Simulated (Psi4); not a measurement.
# PH2 (SMILES [PH2]): UM06-2X/cc-pVTZ

Aim: the vertical doublet–quartet gap of PH2 at UM06-2X/cc-pVTZ, from 2 runs. 

The calculation is run with Psi4 1.11.

1 further run of the same task is left out (set aside as unsound or not needed).

## 1. The structure to begin with

The species is PH2 (3 atoms), meant as a doublet with charge 0. As SMILES, `[PH2]`. The coordinates come from a PBE0-D4/def2-TZVP relaxation.

Bond lengths: P1–H2 1.424 Å, P1–H3 1.424 Å. Angles: H2–P1–H3 91.5°.

## 2. Energy and gradient at UM06-2X/cc-pVTZ

Contents of h2p.dat:

```
memory 2200 MB

molecule m {
  0 2
  P
  H 1 1.423928
  H 1 1.423924 2 91.49995
  symmetry c1
  no_reorient
  no_com
}

set basis cc-pVTZ
set reference uks
set puream true
set e_convergence 1e-09
set d_convergence 1e-08
set scf_type pk
set dft_radial_points 99
set dft_spherical_points 590
set maxiter 100

result, w = gradient("m06-2x", return_wfn=True)
oeprop(w, "DIPOLE", "MAYER_INDICES", "MULLIKEN_CHARGES")
```

Started as:

```console
$ psi4 -i h2p.dat -o h2p.out -n 1
```

h2p.out:

```text
[...]
  Running in c1 symmetry.
[...]
  Nuclear repulsion =   11.408386295415529
[...]
  Multiplicity = 2
[...]
  Nalpha       = 9
  Nbeta        = 8
[...]
    Number of basis functions: 62
[...]
   @UKS iter   1:  -342.47165715463308   -3.46355e-01   3.50899e-03 ADIIS/DIIS
[...]
   @UKS iter  10:  -342.49139743682844   -9.54969e-12   3.69679e-09 DIIS
[...]
   @S^2 Observed:                7.545908661E-01
[...]
    Orbital Energies [Eh]
    ---------------------
    Alpha Occupied:
       1A    -78.069011     2A     -6.864502     3A     -4.987098
       4A     -4.977933     5A     -4.976074     6A     -0.714017
       7A     -0.443488     8A     -0.365309     9A     -0.293794
    Alpha Virtual:
      10A      0.060843    11A      0.074228    12A      0.223783
      13A      0.229741    14A      0.289353    15A      0.296854
      16A      0.302779    17A      0.313347    18A      0.314459
      19A      0.394323    20A      0.447408    21A      0.553335
      22A      0.630850    23A      0.816544    24A      0.855859
      25A      0.882869    26A      0.925843    27A      1.076026
[...]
  @UKS Final Energy:  -342.49139743682844
   => Energetics <=
    Nuclear Repulsion Energy =             11.4083862954155286
    One-Electron Energy =                -495.6279562184471388
    Two-Electron Energy =                 153.0554654968262582
    DFT Exchange-Correlation Energy =     -11.3272930106231353
    Empirical Dispersion Energy =           0.0000000000000000
    VV10 Nonlocal Energy =                  0.0000000000000000
    Total Energy =                       -342.4913974368284357
[...]
  -Total Gradient:
     Atom            X                  Y                   Z
    ------   -----------------  -----------------  -----------------
       1        0.003150725440     0.003070918145     0.000000000000
       2       -0.000308334340    -0.002853222032     0.000000000000
       3       -0.002858710531    -0.000233579197    -0.000000000000
[...]
 Multipole Moments:
 ------------------------------------------------------------------------------------
     Multipole            Electronic (a.u.)      Nuclear  (a.u.)        Total (a.u.)
 ------------------------------------------------------------------------------------
 L = 1.  Multiply by 2.5417464519 to convert [e a0] to [Debye]
 Dipole X            :          1.1220318           -1.2929046           -0.1708729
 Dipole Y            :          1.0930415           -1.2594967           -0.1664552
 Dipole Z            :         -0.0000000            0.0000000           -0.0000000
 Magnitude           :                                                    0.2385474
[...]
  Mulliken Charges: (a.u.)
   Center  Symbol    Alpha    Beta     Spin     Total
       1     P     8.09343  7.04401  1.04942 -0.13745
       2     H     0.45328  0.47799 -0.02471  0.06872
       3     H     0.45328  0.47799 -0.02471  0.06872
   Total alpha =  9.00000, Total beta =  8.00000, Total charge = -0.00000
  Mayer Bond Indices:
  Total Bond Index:
  Irrep: 1 Size: 3 x 3
[...]
```

Wall time 12 s (1 thread of AMD EPYC 9R45 (Zen 5), shared host); peak memory 1.2 GiB.

## 3. The quartet: the energy at UM06-2X/cc-pVTZ

Contents of job.inp:

```
memory 2200 MB

molecule {
  0 4
  P      0.99348572    -0.58462457     0.48794618
  H      0.21663820     1.98702812     0.33400909
  H     -1.21012392    -1.40240355    -0.82197417
  units bohr
  symmetry c1
  no_reorient
  no_com
}

set {
  basis cc-pVTZ
  reference uks
  puream true
  e_convergence 1e-09
  d_convergence 1e-08
  scf_type pk
  dft_radial_points 99
  dft_spherical_points 590
  maxiter 100
}

result = energy('m06-2x')
```

Started as:

```console
$ psi4 -n 1 job.inp job.out
```

job.out:

```text
[...]
  Running in c1 symmetry.
[...]
  Nuclear repulsion =   11.408385686419805
[...]
  Multiplicity = 4
[...]
  Nalpha       = 10
  Nbeta        = 7
[...]
    Number of basis functions: 62
[...]
   @UKS iter   1:  -342.24582698604456   -1.20525e-01   3.01962e-03 DIIS/ADIIS
[...]
   @UKS iter  11:  -342.26085505960083   -1.36424e-12   2.56686e-09 DIIS
[...]
   @S^2 Observed:                3.753862383E+00
[...]
    Orbital Energies [Eh]
    ---------------------
    Alpha Occupied:
       1A    -78.129030     2A     -6.915258     3A     -5.039654
       4A     -5.035494     5A     -5.029533     6A     -0.755358
       7A     -0.478039     8A     -0.442483     9A     -0.335286
      10A     -0.115535
    Alpha Virtual:
      11A      0.059331    12A      0.212463    13A      0.227108
      14A      0.251541    15A      0.259765    16A      0.271422
      17A      0.281764    18A      0.300382    19A      0.371432
      20A      0.444193    21A      0.524159    22A      0.593937
      23A      0.792188    24A      0.845170    25A      0.866907
[...]
  @UKS Final Energy:  -342.26085505960083
   => Energetics <=
    Nuclear Repulsion Energy =             11.4083856864198054
    One-Electron Energy =                -494.7254845828500720
    Two-Electron Energy =                 152.3742610112800833
    DFT Exchange-Correlation Energy =     -11.3180171744506257
    Empirical Dispersion Energy =           0.0000000000000000
    VV10 Nonlocal Energy =                  0.0000000000000000
    Total Energy =                       -342.2608550596008286
[...]
 Multipole Moments:
 ------------------------------------------------------------------------------------
     Multipole            Electronic (a.u.)      Nuclear  (a.u.)        Total (a.u.)
 ------------------------------------------------------------------------------------
 L = 1.  Multiply by 2.5417464519 to convert [e a0] to [Debye]
 Dipole X            :        -13.8658570           13.9088001            0.0429431
 Dipole Y            :          8.1594626           -8.1847440           -0.0252814
 Dipole Z            :         -6.8101373            6.8312276            0.0210904
 Magnitude           :                                                    0.0541116
[...]
```

It took 11 s on 1 thread of AMD EPYC 9R45 (Zen 5), shared host; peak memory 1.2 GiB.

## 4. What came out

Level: UM06-2X/cc-pVTZ.

| quantity | value |
| --- | --- |
| doublet: total energy | -342.49140 Eh |
| doublet: dipole moment | 0.61 D |
| doublet: HOMO energy (highest over α and β) | -7.99 eV |
| doublet: LUMO energy (lowest over α and β) | -2.43 eV |
| doublet: ⟨S²⟩ | 0.755 |
| doublet: largest force on an atom | 0.226 eV/Å |
| quartet: total energy | -342.26086 Eh |
| quartet: dipole moment | 0.14 D |
| quartet: HOMO energy (highest over α and β) | -3.14 eV |
| quartet: ⟨S²⟩ | 3.754 |
| vertical energy of the quartet above the doublet | 6.273 eV |

What this shows: At this shape the quartet lies 6.27 eV (145 kcal/mol) above the doublet.
